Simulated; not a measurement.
# ClH3OSi: two geometries relaxed

Are the two ends of the reaction (reductive elimination) separate minima, and which lies lower? Each is relaxed from a guess. Meant to form: H2–O3; to break: Si1–H2, Si1–O3. The start is a guess near the saddle point, from which both ends are pulled out.

Method: RKS PBE0/def2-SVP.

## (1) The system as given

Bond lengths: Si1–H2 1.660 Å, Si1–O3 1.880 Å, O3–H4 1.010 Å, Si1–H5 1.459 Å, Si1–Cl6 2.128 Å. Angles: H2–Si1–O3 45.4°, H2–Si1–H5 121.8°, H2–Si1–Cl6 121.8°, O3–Si1–H5 122.6°, O3–Si1–Cl6 122.6°, H5–Si1–Cl6 109.5°, Si1–O3–H4 106.0°.

Coordinates:

```xyz
6

Si    0.0000    0.0000    0.0000
H     0.8436    0.0000    1.4296
O     1.8237    0.0000    0.4570
H     2.1400   -0.9521    0.3404
H    -0.6877    1.1914   -0.4862
Cl   -1.0032   -1.7381   -0.7093
```

## (2) Pulling towards end A

Springs on the bonds that form and break draw the guess towards this end; the thresholds are loose.

The input, input.yaml:

```yaml
crystal:
  periodic: [false, false, false]
  atoms:
    - { symbol: Si, position_ang: [0.0, 0.0, 0.0] }
    - { symbol: H, position_ang: [0.8436, 0.0, 1.4296] }
    - { symbol: O, position_ang: [1.8237, 0.0, 0.457] }
    - { symbol: H, position_ang: [2.14, -0.9521, 0.3404] }
    - { symbol: H, position_ang: [-0.6877, 1.1914, -0.4862] }
    - { symbol: Cl, position_ang: [-1.0032, -1.7381, -0.7093] }
basis:
  gaussian: { orbitals: def2-SVP }
hamiltonian:
  xc: pbe0
relax:
  f_tol: 0.15
  max_steps: 25
  restrain:
    - { distance: [1, 2], at: 2.21, k: 30.0 }
    - { distance: [0, 1], at: 1.46, k: 30.0 }
    - { distance: [0, 2], at: 1.68, k: 30.0 }
```

Launch:

```console
$ dft run input.yaml --threads 1 --pin off --max-ram 2048MiB --backend cpu --events-out ev --progress --plain --runs-dir out
```

Log, cut to the lines that bear on the results:

```text
Warning: RAYON_NUM_THREADS=1 ignored (pool sized by the plan → 1); use --threads N
[...]
Functional definition: PBE0
[...]
651 factors; integrals over basis functions are off by at most 3.2e-4 eV
[...]
mean field -22476.62600136 eV, -826.0007703456 hartree, gradient 4.9e-5 eV, S^2 0.000000; 0 other end points of the search recorded, 0 dependent functions left out
[...]
reference -22476.62602218 eV, -826.0007711108 hartree; 21, 21 occupied and 44, 44 virtual orbitals, 651 factors
relax step   1: F+E_penalty+E_count = -22476.62600136 eV  Δ(F+E_penalty+E_count) = +0.000e0 eV  max|allowed force component| = 4.318e0 eV/Å  E_restraint = 11.51434426 eV  max|allowed force component, restraints' pulls added| = 2.354e1 eV/Å  Δτ_max = 0.0000 Å  (25 SCF iters, accepted)
[...]
relax step   7: F+E_penalty+E_count = -22480.51375891 eV  Δ(F+E_penalty+E_count) = -4.514e-2 eV  max|allowed force component| = 1.249e0 eV/Å  E_restraint = 0.05315777 eV  max|allowed force component, restraints' pulls added| = 2.014e-1 eV/Å  Δτ_max = 0.0537 Å  (22 SCF iters, accepted)
[...]
relax step   8: F+E_penalty+E_count = -22480.51573110 eV  Δ(F+E_penalty+E_count) = -1.972e-3 eV  max|allowed force component| = 1.054e0 eV/Å  E_restraint = 0.05321740 eV  max|allowed force component, restraints' pulls added| = 5.694e-2 eV/Å  Δτ_max = 0.0168 Å  (22 SCF iters, accepted)
  distance H 1 - O 2 = 2.2628 Å
  distance Si 0 - H 1 = 1.4528 Å
  distance Si 0 - O 2 = 1.6533 Å
651 factors; integrals over basis functions are off by at most 8.3e-4 eV
[...]
mean field -22480.51573110 eV, -826.1437152772 hartree, gradient 2.6e-5 eV, S^2 0.000000; 1 other end points of the search recorded, 0 dependent functions left out
[...]
reference -22480.51575105 eV, -826.1437160104 hartree; 21, 21 occupied and 44, 44 virtual orbitals, 651 factors
Total energy: -22480.51575105 eV, -826.1437160104 hartree
Atom 0 at     0.143616    -0.059205     0.150588 Å, force     0.799639    -0.081268     0.076712 eV/Å
Atom 1 at     0.315878    -0.141734     1.590736 Å, force    -1.041359    -0.000719     0.984041 eV/Å
Atom 2 at     1.769059    -0.128624    -0.143675 Å, force     0.286585     0.010823    -1.053930 eV/Å
Atom 3 at     2.258125    -0.708513     0.447013 Å, force    -0.040784     0.031497    -0.018230 eV/Å
Atom 4 at    -0.416402     1.180637    -0.423435 Å, force    -0.014859     0.030732    -0.001729 eV/Å
Atom 5 at    -0.953875    -1.641361    -0.589728 Å, force     0.010779     0.008936     0.013135 eV/Å
Dipole moment:     0.107939     0.030568     0.270197 e Å
```

Run time: 16 s. Hardware: 1 thread of Arm Neoverse V1, shared host; peak memory 0.13 GiB.

Step by step:

```tsv
step	energy from step 1 (eV)	largest force component (eV/Å)
1	0.0000	4.3178
2	-1.5971	2.9706
3	-2.7866	2.0792
4	-3.6907	1.2651
5	-3.8426	1.6443
6x	-3.7821	2.1750
7	-3.8878	1.2489
8	-3.8897	1.0539
```

Step 1 is the start. 1 step was tried and not accepted (6; marked x where the table lists them). Energies and forces in the table leave out the springs, which the log lists apart; the run stops on the force with the springs' pull added.

After: Bond lengths: Si1–H2 1.453 Å, Si1–O3 1.653 Å, O3–H4 0.961 Å, Si1–H5 1.477 Å, Si1–Cl6 2.063 Å. Angles: H2–Si1–O3 93.3°, H2–Si1–H5 118.6°, H2–Si1–Cl6 112.0°, O3–Si1–H5 109.8°, O3–Si1–Cl6 115.3°, H5–Si1–Cl6 107.6°, Si1–O3–H4 114.6°.

## (3) A restrained relaxation towards end B

Springs on the bonds that form and break draw the guess towards this end; the thresholds are loose.

Edit input.yaml of step 2 so:

```diff
@@ -17,4 +17,4 @@
   restrain:
-    - { distance: [1, 2], at: 2.21, k: 30.0 }
-    - { distance: [0, 1], at: 1.46, k: 30.0 }
-    - { distance: [0, 2], at: 1.68, k: 30.0 }
+    - { distance: [1, 2], at: 1.01, k: 30.0 }
+    - { distance: [0, 1], at: 2.66, k: 30.0 }
+    - { distance: [0, 2], at: 2.88, k: 30.0 }
```

Launch:

```console
$ dft run input.yaml --threads 1 --pin off --max-ram 2048MiB --backend cpu --events-out ev --progress --plain --runs-dir out
```

Log:

```text
Warning: RAYON_NUM_THREADS=1 ignored (pool sized by the plan → 1); use --threads N
The last accepted step is kept in <dir> (removed where the run ends without a failure and the disk answers)
Engine: dft, aarch64-unknown-linux-gnu
[... 1 set-up line as earlier in the session ...]
  parameter a = 0.25
  parameter kappa = 0.804
  parameter beta = 0.06672455060314922
  exchange = (1 - a)*pbe_x(kappa = kappa, mu = beta*pi^2/3) + a*exact_x
  correlation = pbe_c(beta = beta)
651 factors; integrals over basis functions are off by at most 3.2e-4 eV
mean field evaluation 1: about -22472.4352 eV, gradient 4.7e1 eV
mean field evaluation 2: about -22449.3388 eV, gradient 1.1e2 eV
mean field evaluation 4: about -22476.5810 eV, gradient 3.9e0 eV
mean field evaluation 8: about -22476.6260 eV, gradient 6.3e-2 eV
mean field -22476.62600136 eV, -826.0007703456 hartree, gradient 4.9e-5 eV, S^2 0.000000; 0 other end points of the search recorded, 0 dependent functions left out
the calculation of the forces begins
reference -22476.62602218 eV, -826.0007711108 hartree; 21, 21 occupied and 44, 44 virtual orbitals, 651 factors
relax step   1: F+E_penalty+E_count = -22476.62600136 eV  Δ(F+E_penalty+E_count) = +0.000e0 eV  max|allowed force component| = 4.318e0 eV/Å  E_restraint = 32.06115468 eV  max|allowed force component, restraints' pulls added| = 4.419e1 eV/Å  Δτ_max = 0.0000 Å  (25 SCF iters, accepted)
  distance H 1 - O 2 = 1.3808 Å
  distance Si 0 - H 1 = 1.6599 Å
  distance Si 0 - O 2 = 1.8801 Å
these checks for a lower state are left out or cut short: starts, cluster_reference, orbital_swaps, neighbouring_geometries, increment
651 factors; integrals over basis functions are off by at most 3.6e-4 eV
mean field evaluation 16: about -22474.9074 eV, gradient 1.4e1 eV
mean field -22475.50137433 eV, -825.9594410647 hartree, gradient 6.2e-5 eV, S^2 0.000000; 0 other end points of the search recorded, 0 dependent functions left out
the calculation of the forces begins
reference -22475.50139543 eV, -825.9594418401 hartree; 21, 21 occupied and 44, 44 virtual orbitals, 651 factors
relax step   2: F+E_penalty+E_count = -22475.50137433 eV  Δ(F+E_penalty+E_count) = +1.125e0 eV  max|allowed force component| = 6.503e0 eV/Å  E_restraint = 17.38981040 eV  max|allowed force component, restraints' pulls added| = 3.118e1 eV/Å  Δτ_max = 0.1952 Å  (33 SCF iters, accepted)
  distance H 1 - O 2 = 1.3574 Å
  distance Si 0 - H 1 = 1.9578 Å
  distance Si 0 - O 2 = 2.1414 Å
these checks for a lower state are left out or cut short: starts, cluster_reference, orbital_swaps, neighbouring_geometries, increment
651 factors; integrals over basis functions are off by at most 3.2e-4 eV
mean field -22474.80062413 eV, -825.9336889699 hartree, gradient 1.7e-5 eV, S^2 0.000000; 0 other end points of the search recorded, 0 dependent functions left out
the calculation of the forces begins
reference -22474.80064545 eV, -825.9336897533 hartree; 21, 21 occupied and 44, 44 virtual orbitals, 651 factors
relax step   3: F+E_penalty+E_count = -22474.80062413 eV  Δ(F+E_penalty+E_count) = +7.008e-1 eV  max|allowed force component| = 7.190e0 eV/Å  E_restraint = 6.88352653 eV  max|allowed force component, restraints' pulls added| = 1.929e1 eV/Å  Δτ_max = 0.1949 Å  (38 SCF iters, accepted)
  distance H 1 - O 2 = 1.2539 Å
  distance Si 0 - H 1 = 2.2249 Å
  distance Si 0 - O 2 = 2.4216 Å
these checks for a lower state are left out or cut short: starts, cluster_reference, orbital_swaps, neighbouring_geometries, increment
651 factors; integrals over basis functions are off by at most 6.6e-4 eV
mean field evaluation 32: about -22475.7494 eV, gradient 2.0e-2 eV
mean field -22475.74929795 eV, -825.9685520895 hartree, gradient 7.8e-5 eV, S^2 0.000000; 0 other end points of the search recorded, 0 dependent functions left out
the calculation of the forces begins
reference -22475.74931988 eV, -825.9685528955 hartree; 21, 21 occupied and 44, 44 virtual orbitals, 651 factors
relax step   4: F+E_penalty+E_count = -22475.74929795 eV  Δ(F+E_penalty+E_count) = -9.487e-1 eV  max|allowed force component| = 6.534e0 eV/Å  E_restraint = 0.94553022 eV  max|allowed force component, restraints' pulls added| = 7.111e0 eV/Å  Δτ_max = 0.1933 Å  (31 SCF iters, accepted)
  distance H 1 - O 2 = 1.0577 Å
  distance Si 0 - H 1 = 2.4881 Å
  distance Si 0 - O 2 = 2.7033 Å
these checks for a lower state are left out or cut short: starts, cluster_reference, orbital_swaps, neighbouring_geometries, increment
651 factors; integrals over basis functions are off by at most 7.7e-4 eV
mean field -22477.21805236 eV, -826.0225278187 hartree, gradient 8.0e-5 eV, S^2 0.000000; 0 other end points of the search recorded, 0 dependent functions left out
the calculation of the forces begins
reference -22477.21807428 eV, -826.0225286242 hartree; 21, 21 occupied and 44, 44 virtual orbitals, 651 factors
relax step   5: F+E_penalty+E_count = -22477.21805236 eV  Δ(F+E_penalty+E_count) = -1.469e0 eV  max|allowed force component| = 3.696e0 eV/Å  E_restraint = 0.03486814 eV  max|allowed force component, restraints' pulls added| = 2.962e0 eV/Å  Δτ_max = 0.1945 Å  (29 SCF iters, accepted)
  distance H 1 - O 2 = 0.9785 Å
  distance Si 0 - H 1 = 2.6282 Å
  distance Si 0 - O 2 = 2.8620 Å
these checks for a lower state are left out or cut short: starts, cluster_reference, orbital_swaps, neighbouring_geometries, increment
651 factors; integrals over basis functions are off by at most 7.8e-4 eV
mean field -22477.89452326 eV, -826.0473876656 hartree, gradient 1.9e-5 eV, S^2 0.000000; 0 other end points of the search recorded, 0 dependent functions left out
the calculation of the forces begins
reference -22477.89454503 eV, -826.0473884655 hartree; 21, 21 occupied and 44, 44 virtual orbitals, 651 factors
relax step   6: F+E_penalty+E_count = -22477.89452326 eV  Δ(F+E_penalty+E_count) = -6.765e-1 eV  max|allowed force component| = 1.101e0 eV/Å  E_restraint = 0.01049557 eV  max|allowed force component, restraints' pulls added| = 1.383e0 eV/Å  Δτ_max = 0.1946 Å  (28 SCF iters, accepted)
  distance H 1 - O 2 = 0.9945 Å
  distance Si 0 - H 1 = 2.6700 Å
  distance Si 0 - O 2 = 2.8990 Å
these checks for a lower state are left out or cut short: starts, cluster_reference, orbital_swaps, neighbouring_geometries, increment
651 factors; integrals over basis functions are off by at most 7.9e-4 eV
mean field -22478.09248395 eV, -826.0546625869 hartree, gradient 1.7e-5 eV, S^2 0.000000; 0 other end points of the search recorded, 0 dependent functions left out
the calculation of the forces begins
reference -22478.09250564 eV, -826.0546633841 hartree; 21, 21 occupied and 44, 44 virtual orbitals, 651 factors
relax step   7: F+E_penalty+E_count = -22478.09248395 eV  Δ(F+E_penalty+E_count) = -1.980e-1 eV  max|allowed force component| = 1.378e0 eV/Å  E_restraint = 0.03181193 eV  max|allowed force component, restraints' pulls added| = 1.881e0 eV/Å  Δτ_max = 0.1953 Å  (27 SCF iters, accepted)
  distance H 1 - O 2 = 1.0035 Å
  distance Si 0 - H 1 = 2.7043 Å
  distance Si 0 - O 2 = 2.8906 Å
these checks for a lower state are left out or cut short: starts, cluster_reference, orbital_swaps, neighbouring_geometries, increment
651 factors; integrals over basis functions are off by at most 8.0e-4 eV
mean field -22478.14175654 eV, -826.0564733210 hartree, gradient 1.1e-5 eV, S^2 0.000000; 0 other end points of the search recorded, 0 dependent functions left out
the calculation of the forces begins
reference -22478.14177788 eV, -826.0564741053 hartree; 21, 21 occupied and 44, 44 virtual orbitals, 651 factors
relax step   8: F+E_penalty+E_count = -22478.14175654 eV  Δ(F+E_penalty+E_count) = -4.927e-2 eV  max|allowed force component| = 1.018e0 eV/Å  E_restraint = 0.01608076 eV  max|allowed force component, restraints' pulls added| = 9.060e-1 eV/Å  Δτ_max = 0.0794 Å  (28 SCF iters, accepted)
  distance H 1 - O 2 = 0.9911 Å
  distance Si 0 - H 1 = 2.6865 Å
  distance Si 0 - O 2 = 2.8767 Å
these checks for a lower state are left out or cut short: starts, cluster_reference, orbital_swaps, neighbouring_geometries, increment
651 factors; integrals over basis functions are off by at most 8.3e-4 eV
mean field evaluation 64: about -22478.1472 eV, gradient 2.0e-1 eV
mean field -22478.14764666 eV, -826.0566897790 hartree, gradient 7.1e-6 eV, S^2 0.000000; 0 other end points of the search recorded, 0 dependent functions left out
the calculation of the forces begins
reference -22478.14766765 eV, -826.0566905505 hartree; 21, 21 occupied and 44, 44 virtual orbitals, 651 factors
relax step   9: F+E_penalty+E_count = -22478.14764666 eV  Δ(F+E_penalty+E_count) = -5.890e-3 eV  max|allowed force component| = 1.009e0 eV/Å  E_restraint = 0.01857671 eV  max|allowed force component, restraints' pulls added| = 8.661e-1 eV/Å  Δτ_max = 0.1967 Å  (27 SCF iters, accepted)
  distance H 1 - O 2 = 0.9857 Å
  distance Si 0 - H 1 = 2.6568 Å
  distance Si 0 - O 2 = 2.8547 Å
these checks for a lower state are left out or cut short: starts, cluster_reference, orbital_swaps, neighbouring_geometries, increment
651 factors; integrals over basis functions are off by at most 8.1e-4 eV
mean field -22478.16487368 eV, -826.0573228603 hartree, gradient 2.5e-5 eV, S^2 0.000000; 0 other end points of the search recorded, 0 dependent functions left out
the calculation of the forces begins
reference -22478.16489469 eV, -826.0573236326 hartree; 21, 21 occupied and 44, 44 virtual orbitals, 651 factors
relax step  10: F+E_penalty+E_count = -22478.16487368 eV  Δ(F+E_penalty+E_count) = -1.723e-2 eV  max|allowed force component| = 8.746e-1 eV/Å  E_restraint = 0.01819550 eV  max|allowed force component, restraints' pulls added| = 4.828e-1 eV/Å  Δτ_max = 0.0799 Å  (26 SCF iters, accepted)
  distance H 1 - O 2 = 0.9820 Å
  distance Si 0 - H 1 = 2.6677 Å
  distance Si 0 - O 2 = 2.8608 Å
these checks for a lower state are left out or cut short: starts, cluster_reference, orbital_swaps, neighbouring_geometries, increment
651 factors; integrals over basis functions are off by at most 8.1e-4 eV
mean field -22478.16798561 eV, -826.0574372217 hartree, gradient 7.8e-5 eV, S^2 0.000000; 0 other end points of the search recorded, 0 dependent functions left out
the calculation of the forces begins
reference -22478.16800658 eV, -826.0574379922 hartree; 21, 21 occupied and 44, 44 virtual orbitals, 651 factors
relax step  11: F+E_penalty+E_count = -22478.16798561 eV  Δ(F+E_penalty+E_count) = -3.112e-3 eV  max|allowed force component| = 9.345e-1 eV/Å  E_restraint = 0.01792438 eV  max|allowed force component, restraints' pulls added| = 2.703e-1 eV/Å  Δτ_max = 0.0280 Å  (24 SCF iters, accepted)
  distance H 1 - O 2 = 0.9825 Å
  distance Si 0 - H 1 = 2.6674 Å
  distance Si 0 - O 2 = 2.8605 Å
these checks for a lower state are left out or cut short: starts, cluster_reference, orbital_swaps, neighbouring_geometries, increment
652 factors; integrals over basis functions are off by at most 8.0e-4 eV
mean field -22478.17221726 eV, -826.0575927318 hartree, gradient 1.0e-5 eV, S^2 0.000000; 0 other end points of the search recorded, 0 dependent functions left out
the calculation of the forces begins
reference -22478.17223812 eV, -826.0575934985 hartree; 21, 21 occupied and 44, 44 virtual orbitals, 652 factors
relax step  12: F+E_penalty+E_count = -22478.17221726 eV  Δ(F+E_penalty+E_count) = -4.232e-3 eV  max|allowed force component| = 1.035e0 eV/Å  E_restraint = 0.01831684 eV  max|allowed force component, restraints' pulls added| = 4.167e-2 eV/Å  Δτ_max = 0.0821 Å  (27 SCF iters, accepted)
  distance H 1 - O 2 = 0.9839 Å
  distance Si 0 - H 1 = 2.6692 Å
  distance Si 0 - O 2 = 2.8587 Å
652 factors; integrals over basis functions are off by at most 8.0e-4 eV
mean field evaluation 96: about -22478.1716 eV, gradient 1.7e-1 eV
mean field -22478.17221726 eV, -826.0575927318 hartree, gradient 1.0e-5 eV, S^2 0.000000; 1 other end points of the search recorded, 0 dependent functions left out
the calculation of the forces begins
reference -22478.17223812 eV, -826.0575934985 hartree; 21, 21 occupied and 44, 44 virtual orbitals, 652 factors
Total energy: -22478.17223812 eV, -826.0575934985 hartree
Atom 0 at    -0.867167     0.148434     0.258381 Å, force     0.414360    -0.017350    -0.040586 eV/Å
Atom 1 at     1.448692    -0.193357     1.540905 Å, force     0.628015     0.109951    -0.566246 eV/Å
Atom 2 at     1.950388    -0.011778     0.714233 Å, force    -1.034821    -0.109631     0.591319 eV/Å
Atom 3 at     2.047366    -0.888946     0.319254 Å, force    -0.011643     0.006230    -0.010148 eV/Å
Atom 4 at    -0.698109     1.085841    -0.939369 Å, force     0.003224    -0.004648     0.005951 eV/Å
Atom 5 at    -0.764769    -1.638994    -0.861904 Å, force     0.000865     0.015448     0.019709 eV/Å
Dipole moment:     0.080973    -0.087170     0.237614 e Å
```

Wall time 24 s (1 thread of Arm Neoverse V1, shared host); peak memory 0.13 GiB.

Relaxation path:

```tsv
step	energy from step 1 (eV)	largest force component (eV/Å)
1	0.0000	4.3178
2	1.1246	6.5031
3	1.8254	7.1900
4	0.8767	6.5337
5	-0.5921	3.6962
6	-1.2685	1.1012
7	-1.4665	1.3776
8	-1.5158	1.0179
9	-1.5216	1.0087
10	-1.5389	0.8746
11	-1.5420	0.9345
12	-1.5462	1.0348
```

Step 1 is the start. Energies and forces in the table leave out the springs, which the log lists apart; the run stops on the force with the springs' pull added.

After: Bond lengths: H2–O3 0.984 Å, O3–H4 0.967 Å, Si1–H5 1.530 Å, Si1–Cl6 2.112 Å. Angles: H2–O3–H4 103.1°, H5–Si1–Cl6 95.6°.

Pairs that crossed the distance rule for bonds on the way: came closer H2–O3; moved apart Si1–H2, Si1–O3.

## (4) End point B

It starts where the restrained run ended.

The input, input.yaml:

```yaml
crystal:
  periodic: [false, false, false]
  atoms:
    - { symbol: Si, position_ang: [-0.867167, 0.148434, 0.258381] }
    - { symbol: H, position_ang: [1.448692, -0.193357, 1.540905] }
    - { symbol: O, position_ang: [1.950388, -0.011778, 0.714233] }
    - { symbol: H, position_ang: [2.047366, -0.888946, 0.319254] }
    - { symbol: H, position_ang: [-0.698109, 1.085841, -0.939369] }
    - { symbol: Cl, position_ang: [-0.764769, -1.638994, -0.861904] }
basis:
  gaussian: { orbitals: def2-SVP }
hamiltonian:
  xc: pbe0
relax:
  f_tol: 0.03
  max_steps: 50
output:
  orbitals: {}
```

Launch:

```console
$ dft run input.yaml --threads 1 --pin off --max-ram 2048MiB --backend cpu --events-out ev --progress --plain --runs-dir out
```

Log, cut to the lines that bear on the results:

```text
Warning: RAYON_NUM_THREADS=1 ignored (pool sized by the plan → 1); use --threads N
[...]
[... 1 set-up line as earlier in the session ...]
[...]
655 factors; integrals over basis functions are off by at most 2.8e-4 eV
[...]
mean field -22478.17222619 eV, -826.0575930600 hartree, gradient 6.7e-5 eV, S^2 0.000000; 0 other end points of the search recorded, 0 dependent functions left out
[...]
reference -22478.17224783 eV, -826.0575938555 hartree; 21, 21 occupied and 44, 44 virtual orbitals, 655 factors
relax step   1: F+E_penalty+E_count = -22478.17222619 eV  Δ(F+E_penalty+E_count) = +0.000e0 eV  max|allowed force component| = 1.035e0 eV/Å  Δτ_max = 0.0000 Å  (23 SCF iters, accepted)
[...]
relax step   3: F+E_penalty+E_count = -22478.43991189 eV  Δ(F+E_penalty+E_count) = -1.504e-1 eV  max|allowed force component| = 1.991e0 eV/Å  Δτ_max = 0.1950 Å  (27 SCF iters, accepted)
[...]
655 factors; integrals over basis functions are off by at most 3.1e-4 eV
mean field -22478.69117028 eV, -826.0766639036 hartree, gradient 1.7e-5 eV, S^2 0.000000; 1 other end points of the search recorded, 0 dependent functions left out
[...]
reference -22478.69119134 eV, -826.0766646776 hartree; 21, 21 occupied and 44, 44 virtual orbitals, 655 factors
Total energy: -22478.69119134 eV, -826.0766646776 hartree
Atom 0 at    -0.658899     0.193366     0.338654 Å, force     0.006709    -0.000513    -0.006357 eV/Å
Atom 1 at     1.537043    -0.384786     1.545138 Å, force     0.000587     0.000293     0.012951 eV/Å
Atom 2 at     1.377956     0.033423     0.687056 Å, force    -0.002651    -0.000959     0.000548 eV/Å
Atom 3 at     1.669925    -0.614515     0.021592 Å, force    -0.004883    -0.004704    -0.012031 eV/Å
Atom 4 at    -0.277647     1.003940    -0.900959 Å, force    -0.005721    -0.002177     0.001250 eV/Å
Atom 5 at    -0.531977    -1.730228    -0.659981 Å, force     0.005958     0.008059     0.003638 eV/Å
Dipole moment:     0.741032    -0.006371     0.337901 e Å
```

It took 18 s on 1 thread of Arm Neoverse V1, shared host; peak memory 0.13 GiB.

Relaxation path:

```tsv
step	energy from step 1 (eV)	largest force component (eV/Å)
1	0.0000	1.0348
2	-0.1173	1.7164
3	-0.2677	1.9907
4	-0.4392	0.8983
5	-0.4925	0.3669
6	-0.5064	0.2493
7x	-0.4821	0.6636
8	-0.5186	0.0833
9	-0.5189	0.0130
```

Step 1 is the start. 1 step was tried and not accepted (7; marked x where the table lists them).

After: Bond lengths: Si1–O3 2.073 Å, H2–O3 0.968 Å, O3–H4 0.974 Å, Si1–H5 1.529 Å, Si1–Cl6 2.171 Å. Angles: Si1–O3–H2 110.1°, Si1–O3–H4 103.4°, H2–O3–H4 105.6°, O3–Si1–H5 86.1°, O3–Si1–Cl6 87.2°, H5–Si1–Cl6 94.7°.

Pairs that crossed the distance rule for bonds on the way: came closer Si1–O3.

(Part 1 of 2 ends here.)
